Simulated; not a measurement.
PBE against FCI for OH2, multiplicity 1. Each level is taken at its own relaxed geometries (where no basis is named, cc-pVDZ; correlated levels with the program's default frozen cores; DFT functionals carry a dispersion term only where D3 is named).

The structure compared is the lowest at FCI among those that both levels reach and that pass the checks made (modes over 15 cm⁻¹, clear bonding, no singlet with degenerate open orbitals and, where defined, T1 under 0.022 for singlets or 0.03 for open shells and <S²> within 0.1 of the pure value). Its geometry at FCI:

```xyz
3

O      0.2812     0.0000     0.0000
H     -0.3280     0.0000     0.7506
H     -0.3280     0.0000    -0.7506
```
Charge 0, spin multiplicity 1.

```json
[
 {"quantity": "mean O–H bond (Å)", "HF": "0.946", "PBE": "0.977", "r2SCAN": "0.967", "MP2": "0.965", "CCSD(T)": "0.966", "FCI": "0.967", "PBE − FCI": "+0.010"},
 {"quantity": "highest mode (cm⁻¹)", "HF": "4212", "PBE": "3752", "r2SCAN": "3883", "MP2": "3971", "CCSD(T)": "3927", "FCI": "3921", "PBE − FCI": "-168"},
 {"quantity": "harmonic zero-point energy (kcal/mol)", "HF": "14.44", "PBE": "12.90", "r2SCAN": "13.34", "MP2": "13.58", "CCSD(T)": "13.49", "FCI": "13.47", "PBE − FCI": "-0.57"}
]
```

The ab initio and DFT runs are restricted. FCI started from a stationary point reached with frozen-core CCSD(T)/cc-pVDZ. Only some starts were tried; other isomers or loose complexes may lie lower. Modes are matched by rank, not by symmetry. 

Full CI is exact within this basis and frozen core, and small bases are far from the limit. Differences are taken before rounding.
FCI: Full CI is exact only within this basis and frozen core, and gives the lowest state of the symmetry of its starting determinant.
Bonds are judged by distance (1.2 times the sum of covalent radii, 1.32 for bridging hydrogen, 1.5 where pieces are held stiffly; atoms across a flat four-ring of two O, N, S or halogen bridges, and doubly bridged s-block atoms, are not joined).
